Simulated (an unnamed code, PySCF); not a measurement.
Constitutional and geometric isomers with formula C3H9N. All species are isolated molecules in the gas phase. One relaxed conformer stands for each flexible species; it need not be the lowest. Strings in code marks are SMILES.

Quantity: electronic energy of isomers of C3H9N relative to `CC(C)N`, in kcal/mol.

Level 1: BLYP/cc-pVTZ // PBE0-D3(BJ)/def2-TZVP (unnamed code)
Level 2: PBE-D3(BJ)/def2-TZVP // PBE0-D3(BJ)/def2-TZVP (PySCF)
Level 3: PBE0-D3(BJ)/def2-TZVP (PySCF)
Level 4: B3LYP/6-311+G** // PBE0-D3(BJ)/def2-TZVP (PySCF)

```tsv
species	level 2	level 3	level 4
`CN(C)C`	12.8	13.4	13.3
`CCCN`	2.20	2.19	1.83
`CCNC` (C–C–N–C torsion 64°)	8.87	9.17	8.85
```

What does level 1 give for each, and how far do the other levels lie from it on average?


- `CN(C)C`: 12.1
- `CCCN`: 1.67
- `CCNC` (C–C–N–C torsion 64°): 8.13
Mean absolute difference from level 1, which has limits of its own, over these rows (drawn at random from the members that have all these levels): level 2 0.65 kcal/mol, level 3 0.96 kcal/mol, level 4 0.69 kcal/mol.
